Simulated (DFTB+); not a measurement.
# Li2H2 ((LiH)2 ring) at GFN1-xTB

Aim: a structure relaxation of Li2H2 ((LiH)2 ring). 

Program for the calculation: DFTB+ 25.1.

5 further runs of the same task are left out: 5 set aside as unsound or not needed.

### 1 The molecule

Li2H2 has 4 atoms, charge 0, and is taken as a singlet. The shape comes from GFN2-xTB, which is rough for such elements, and wasn't checked as a minimum. The run starts from this shape.

Bond lengths: Li1–H2 1.684 Å, H2–Li3 1.685 Å, Li1–H4 1.686 Å, Li3–H4 1.684 Å. Angles: Li1–H2–Li3 81.5°, Li1–H4–Li3 81.5°, H2–Li1–H4 98.5°, H2–Li3–H4 98.5°.

### 2 A structure relaxation at GFN1-xTB

Contents of dftb_job.py:

```python
# DFTB+ GFN1-XTB geometry optimisation with ASE
import json
import numpy as np
from ase import Atom, Atoms
from ase.calculators.dftb import Dftb
from ase.units import Hartree
from ase.units import Debye
from ase.optimize import FIRE

mol = Atoms([
    Atom("Li", (0.748450, 0.467780, -0.657020)),
    Atom("H", (-0.711410, 1.057560, -0.059410)),
    Atom("Li", (-0.748660, -0.467860, 0.656490)),
    Atom("H", (0.711620, -1.057470, 0.059940)),
])
start = mol.get_positions()

mol.calc = Dftb(
    label="dftb",
    Hamiltonian_="xTB",
    Hamiltonian_Method='"GFN1-xTB"',
    Hamiltonian_Charge=0,
    Hamiltonian_SCCTolerance=1e-07,
    Hamiltonian_MaxSCCIterations=250,
    Hamiltonian_Filling_="Fermi",
    ParserOptions_="",
    ParserOptions_ParserVersion=13,
    **{
        "Hamiltonian_Filling_Temperature [Kelvin]": 300,
    },
)
opt = FIRE(mol, trajectory="opt.traj", logfile="-")
done = opt.run(fmax=0.02, steps=300)
print("converged:", done, "after", opt.nsteps, "steps")
print(f"E: {mol.get_potential_energy() / Hartree:.6f} Eh")
print(f"Dipole: {np.linalg.norm(mol.get_dipole_moment()) / Debye:.4f} D")
for a, q in zip(mol, mol.get_charges()):
    print(f"{a.symbol}{a.index + 1} {q:+.4f}")
print("Final positions (angstrom):")
for a in mol:
    print(f"{a.symbol:<2} {a.x:12.6f} {a.y:12.6f} {a.z:12.6f}")
print(f"largest displacement {np.linalg.norm(mol.positions - start, axis=1).max():.4f} angstrom")
json.dump(dict(energy=mol.get_potential_energy(), forces=mol.get_forces().tolist(), dipole=mol.get_dipole_moment().tolist(), charges=mol.get_charges().tolist(),
               symbols=mol.get_chemical_symbols(), start=start.tolist(), final=mol.positions.tolist(), success=bool(done)), open("results.json", "w"))
```

The run is started by

```bash
ASE_DFTB_COMMAND="dftb+ > PREFIX.out" python dftb_job.py
```

Log:

```text
Step     Time          Energy          fmax
FIRE:    0 hh:mm:ss      -50.469557        0.237428
FIRE:    1 hh:mm:ss      -50.471342        0.223751
FIRE:    2 hh:mm:ss      -50.474397        0.197532
FIRE:    3 hh:mm:ss      -50.477868        0.160821
FIRE:    4 hh:mm:ss      -50.480848        0.116241
FIRE:    5 hh:mm:ss      -50.482661        0.066700
FIRE:    6 hh:mm:ss      -50.483104        0.067405
FIRE:    7 hh:mm:ss      -50.483127        0.066243
FIRE:    8 hh:mm:ss      -50.483173        0.063936
FIRE:    9 hh:mm:ss      -50.483239        0.060522
FIRE:   10 hh:mm:ss      -50.483319        0.056055
FIRE:   11 hh:mm:ss      -50.483409        0.050608
FIRE:   12 hh:mm:ss      -50.483503        0.044276
FIRE:   13 hh:mm:ss      -50.483596        0.037173
FIRE:   14 hh:mm:ss      -50.483688        0.028591
FIRE:   15 hh:mm:ss      -50.483772        0.018483
converged: True after 15 steps
E: -1.855244 Eh
Dipole: 0.0023 D
Li1 +0.1762
H2 -0.1762
Li3 +0.1762
H4 -0.1762
Final positions (angstrom):
Li     0.762050     0.475711    -0.668559
H     -0.736166     1.093757    -0.061348
Li    -0.762197    -0.475820     0.668273
H      0.736313    -1.093638     0.061634
largest displacement 0.0439 angstrom
```

It took 1.1 s on 1 thread of Intel Xeon Platinum 8488C (Sapphire Rapids), shared host.

Steps, from the record of the run:

```tsv
step	energy from the first frame kept (eV)	largest force (eV/Å)
0	0.0000	0.2374
1	-0.0018	0.2237
2	-0.0048	0.1975
3	-0.0083	0.1608
4	-0.0113	0.1162
5	-0.0131	0.0667
6	-0.0135	0.0674
7	-0.0136	0.0662
8	-0.0136	0.0639
9	-0.0137	0.0605
10	-0.0138	0.0561
11	-0.0139	0.0506
12	-0.0139	0.0443
13	-0.0140	0.0372
14	-0.0141	0.0286
15	-0.0142	0.0185
```

After the run. Bond lengths: Li1–H2 1.731 Å, H2–Li3 1.731 Å, Li1–H4 1.731 Å, Li3–H4 1.731 Å. Angles: Li1–H2–Li3 80.6°, Li1–H4–Li3 80.6°, H2–Li1–H4 99.4°, H2–Li3–H4 99.4°.

### 3 Results

At GFN1-xTB:

```
               quantity        value
total energy at the end  -1.85524 Eh
          dipole moment       0.00 D
```

At the final geometry: Bond lengths: Li1–H2 1.731 Å, H2–Li3 1.731 Å, Li1–H4 1.731 Å, Li3–H4 1.731 Å. Angles: Li1–H2–Li3 80.6°, Li1–H4–Li3 80.6°, H2–Li1–H4 99.4°, H2–Li3–H4 99.4°. The optimisation took 15 steps and changed the energy by -0.014 eV. Mulliken charges run from -0.18 on H4 to +0.18 on Li1.
